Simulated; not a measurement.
**AlBH4O: energy of protonation at one site from a Python script**

Aim: the energy of protonation at one site, for AlBH4O, run from a script. SMILES: [BH2][AlH][OH].

All numbers are computed with an electronic-structure code, driven from Python. Level of theory: MP2/def2-SVP.

**1. The system**

Bond lengths: B1–Al2 2.011 Å, Al2–O3 1.816 Å, B1–H4 1.145 Å, B1–H5 1.237 Å, Al2–H6 1.611 Å, O3–H7 1.022 Å. Angles: B1–Al2–O3 118.0°, B1–Al2–H6 120.9°, O3–Al2–H6 121.1°, Al2–B1–H4 122.0°, Al2–B1–H5 120.5°, H4–B1–H5 117.5°, Al2–O3–H7 105.5°.

No structure file is read: the coordinates are typed or built in the script.

**2. Script**

run_pa.py

```python
"""Adding a proton to AlBH4O."""

import dft
import numpy as np


def main() -> None:
    molecule = (
        dft.Crystal.molecule()
        .atom("B", (-1.1917, 0.3215, -0.636))
        .atom("Al", (0.3805, 0.1199, 0.6021))
        .atom("O", (1.3239, -1.4303, 0.5348))
        .atom("H", (-1.4687, -0.4849, -1.3999))
        .atom("H", (-1.8636, 1.3606, -0.6327))
        .atom("H", (0.7966, 1.3044, 1.6119))
        .atom("H", (2.0842, -1.2592, -0.1259))
    )

    setup = (
        molecule.calculation()
        .basis(gaussian="def2-SVP")
        .correlation("mp2")
    )
    symbols = [site.symbol for site in molecule.cartesian_sites]
    start = np.array([site.position_ang for site in molecule.cartesian_sites], dtype=float)
    r = setup.relax(force_tolerance=0.01).run(threads=1).report
    end = np.array(r["positions_ang"])

    # put the proton on the side away from the neighbours, slightly off axis
    away = sum((end[2] - end[j]) / np.linalg.norm(end[2] - end[j]) for j in [1, 6]) + np.array([0.15, 0.1, -0.2])
    proton = end[2] + 1.0 * away / np.linalg.norm(away)
    acid = dft.Crystal.molecule()
    for symbol, place in zip(symbols, end):
        acid = acid.atom(symbol, place.tolist())
    acid = acid.atom("H", proton.tolist())
    protonated = acid.calculation()
    protonated = protonated.basis(gaussian="def2-SVP").correlation("mp2")
    protonated = protonated.charge(1).relax(force_tolerance=0.01, max_steps=80)
    after = protonated.run(threads=1).report
    xyz = np.array(after["positions_ang"])
    reach = np.linalg.norm(xyz[:-1] - xyz[-1], axis=1)
    print(f"base {r['free_energy_ev']:.5f} eV, protonated {after['free_energy_ev']:.5f} eV")
    print(f"the proton ends {reach.min():.3f} A from {symbols[reach.argmin()]}{reach.argmin()}")
    print(f"electronic proton affinity {(r['free_energy_ev'] - after['free_energy_ev']):.3f} eV")


if __name__ == "__main__":
    main()
```

**3. What the engine is handed**

The package turns the script's settings into the engine's input (first run):

```yaml
crystal:
  periodic: [false, false, false]
  atoms:
    - { symbol: B, position_ang: [-1.1917, 0.3215, -0.636] }
    - { symbol: Al, position_ang: [0.3805, 0.1199, 0.6021] }
    - { symbol: O, position_ang: [1.3239, -1.4303, 0.5348] }
    - { symbol: H, position_ang: [-1.4687, -0.4849, -1.3999] }
    - { symbol: H, position_ang: [-1.8636, 1.3606, -0.6327] }
    - { symbol: H, position_ang: [0.7966, 1.3044, 1.6119] }
    - { symbol: H, position_ang: [2.0842, -1.2592, -0.1259] }
basis:
  gaussian:
    orbitals: def2-SVP
correlation:
  method: mp2
relax:
  f_tol: 0.01
```

**4. Launch**

The run is started by

```
$ python run_pa.py
```

What it wrote:

```text
base -9360.03268 eV, protonated -9368.89772 eV
the proton ends 0.973 A from O2
electronic proton affinity 8.865 eV
```

Wall time 78 s (1 thread of Arm Neoverse N1, shared host); peak memory 0.21 GiB.

**5. What changed from run to run**

The engine's inputs for the other runs:

Run 2, against run 1:

```diff
@@ -4,7 +4,8 @@
-    - { symbol: B, position_ang: [-1.1917, 0.3215, -0.636] }
-    - { symbol: Al, position_ang: [0.3805, 0.1199, 0.6021] }
-    - { symbol: O, position_ang: [1.3239, -1.4303, 0.5348] }
-    - { symbol: H, position_ang: [-1.4687, -0.4849, -1.3999] }
-    - { symbol: H, position_ang: [-1.8636, 1.3606, -0.6327] }
-    - { symbol: H, position_ang: [0.7966, 1.3044, 1.6119] }
-    - { symbol: H, position_ang: [2.0842, -1.2592, -0.1259] }
+    - { symbol: B, position_ang: [-1.3219565415033887, 0.3715877243483624, -0.6806469695884082] }
+    - { symbol: Al, position_ang: [0.3954629668334233, 0.055484346025440216, 0.5356185249063747] }
+    - { symbol: O, position_ang: [1.6300822299971485, -0.9466325166560599, -0.11435845296253018] }
+    - { symbol: H, position_ang: [-2.2948804536282092, -0.3427309111435956, -0.6381868741496094] }
+    - { symbol: H, position_ang: [-1.4093728561949903, 1.2853943874951506, -1.4654661793935915] }
+    - { symbol: H, position_ang: [0.6121911941899014, 0.6716148263271241, 1.9796043336135998] }
+    - { symbol: H, position_ang: [2.4496734603061157, -1.1627178563964218, 0.3377356175741648] }
+    - { symbol: H, position_ang: [1.6444483029898787, -1.1858039802455755, -1.085229519042479] }
@@ -13,0 +15 @@
+total_charge: 1.0
@@ -17,0 +20 @@
+  max_steps: 80
```

**6. What the script built**

Run 2 starts from these 8 atoms:

```xyz
8

B    -1.322    0.372   -0.681
Al    0.395    0.055    0.536
O     1.630   -0.947   -0.114
H    -2.295   -0.343   -0.638
H    -1.409    1.285   -1.465
H     0.612    0.672    1.980
H     2.450   -1.163    0.338
H     1.644   -1.186   -1.085
```

**7. The engine's runs**

One row for each of the 2 runs:

| run | system | energy (eV) | SCF cycles in all | CPU time (s) |
| --- | --- | --- | --- | --- |
| 1 | AlBH4O | -9360.0327 | 210 | 48 |
| 2 | AlBH5O, charge +1 | -9368.8977 | 109 | 29 |

Totals carry meaning only in balanced differences at one level of theory.

**8. The relaxation of run 1, step by step**

Step by step:

```
step  E - E(step 1) (eV)  largest force component (eV/Å)
   1              0.0000                          2.0839
   2             -0.3408                          1.2455
   3             -0.4086                          1.9607
   4             -0.5538                          1.2682
   5             -0.6640                          0.4525
   6             -0.6821                          0.0794
   7             -0.6870                          0.0525
   8             -0.6896                          0.4617
   9             -0.7020                          0.2379
  10             -0.7266                          0.0955
  11             -0.7392                          0.4027
  12             -0.7350                          0.5839
  13             -0.7518                          0.1826
  14             -0.7608                          0.0734
  15             -0.7665                          0.0646
  16             -0.7276                          0.4833
  17             -0.7682                          0.0130
  18             -0.7683                          0.0019
  19             -0.7683                          0.0100
  20             -0.7683                          0.0137
  21             -0.7683                          0.0062
```

Step 1 is the start. Steps 12, 16, 20 were tried and not accepted.

Before: Bond lengths: B1–Al2 2.011 Å, Al2–O3 1.816 Å, B1–H4 1.145 Å, B1–H5 1.237 Å, Al2–H6 1.611 Å, O3–H7 1.022 Å. Angles: B1–Al2–O3 118.0°, B1–Al2–H6 120.9°, O3–Al2–H6 121.1°, Al2–B1–H4 122.0°, Al2–B1–H5 120.5°, H4–B1–H5 117.5°, Al2–O3–H7 105.5°.

After: Bond lengths: B1–Al2 2.128 Å, Al2–O3 1.718 Å, B1–H4 1.208 Å, B1–H5 1.208 Å, Al2–H6 1.585 Å, O3–H7 0.961 Å. Angles: B1–Al2–O3 116.8°, B1–Al2–H6 125.0°, O3–Al2–H6 118.2°, Al2–B1–H4 122.8°, Al2–B1–H5 122.8°, H4–B1–H5 114.3°, Al2–O3–H7 124.5°.

**9. How the relaxation of run 2 went**

The steps of the relaxation:

| step | energy from step 1 (eV) | largest force component (eV/Å) |
| --- | --- | --- |
| 1 | 0.0000 | 3.3702 |
| 2 | -0.3017 | 1.9845 |
| 3 | -0.4707 | 1.5477 |
| 4 | -0.4936 | 0.8644 |
| 5 | -0.5241 | 0.4634 |
| 6 | -0.5295 | 0.2147 |
| 7 | -0.5283 | 0.1599 |
| 8 | -0.5330 | 0.0636 |
| 9 | -0.5332 | 0.0120 |
| 10 | -0.5333 | 0.0014 |

Step 1 is the start. Step 7 was tried and not accepted.

Before: Bond lengths: B1–Al2 2.128 Å, Al2–O3 1.718 Å, B1–H4 1.208 Å, B1–H5 1.208 Å, Al2–H6 1.585 Å, O3–H7 0.961 Å, O3–H8 1.000 Å. Angles: B1–Al2–O3 116.8°, B1–Al2–H6 125.0°, O3–Al2–H6 118.2°, Al2–B1–H4 122.8°, Al2–B1–H5 122.8°, H4–B1–H5 114.3°, Al2–O3–H7 124.5°, Al2–O3–H8 121.1°, H7–O3–H8 113.0°.

After: Bond lengths: B1–Al2 2.129 Å, Al2–O3 1.927 Å, B1–H4 1.199 Å, B1–H5 1.199 Å, Al2–H6 1.555 Å, O3–H7 0.975 Å, O3–H8 0.973 Å. Angles: B1–Al2–O3 112.4°, B1–Al2–H6 147.1°, O3–Al2–H6 100.6°, Al2–B1–H4 120.5°, Al2–B1–H5 120.5°, H4–B1–H5 119.1°, Al2–O3–H7 123.0°, Al2–O3–H8 129.0°, H7–O3–H8 108.1°.

**10. Summary of results**

| quantity | value |
| --- | --- |
| electronic proton affinity | 8.865 eV |
| runs compared | 2 |
| moves of the relaxation of run 1 | 17 |
| energy gained in run 1 | 0.768 eV |
| last largest force component of run 1 | 0.0062 eV/Å |
| moves of the relaxation of run 2 | 8 |
| energy gained in run 2 | 0.533 eV |
| last largest force component of run 2 | 0.0014 eV/Å |

In words: Run 1: The relaxation took 17 moves; the largest shift is 1.133 Å, of atom 4 (H). So large a move can change the bonding: the results belong to the relaxed structure. Run 2: After 8 moves the largest shift is 0.270 Å, of atom 6 (H). The proton is put on one chosen atom, which needn't be the most basic site, so the molecule's proton affinity can be higher; the ends are stationary points, not checked by frequencies, and zero-point and thermal terms count only where printed.
